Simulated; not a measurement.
HgI2 (Cmc2₁, No. 36), treated with PBE0 (plane waves, PAW).

Numerical settings: plane-wave cutoff 460 eV, 6×6×2 k mesh (along the axes of the cell as run), Fermi–Dirac smearing 0.01 eV, scalar-relativistic PAW data made under PBE.

Cell (relaxed with PBEsol):

```
CELL_PARAMETERS angstrom
      2.35074    -3.66325     0.00000
      2.35074     3.66325     0.00000
      0.00000     0.00000    13.45229
ATOMIC_POSITIONS crystal
  Hg 0.64928 0.35072 0.00087
  Hg 0.35072 0.64928 0.50087
  I  0.61957 0.38043 0.63372
  I  0.38043 0.61957 0.13372
  I  0.07997 0.92003 0.36870
  I  0.92003 0.07997 0.86870
```

### Question
Predict the band gap and smallest direct gap on the k points sampled.

### Answer

- band gap = 3.43 eV
- smallest direct gap on the k points sampled = 3.67 eV

Note: the cell comes from a level without a dispersion term, which matters for the spacing of layers, chains or molecules; cell and atoms aren't relaxed at this level (largest force component 0.09 eV/Å, pressure 1.2 GPa); the cell has widely spaced layers and the level no dispersion term, so their spacing and the moduli can rest on weak binding.

Spin–orbit coupling is not included; with these elements it can move the gap by several tenths of an eV or more.

The computed numbers hold no vibrational or temperature effects.

Computing time: very roughly 10 core-minutes.
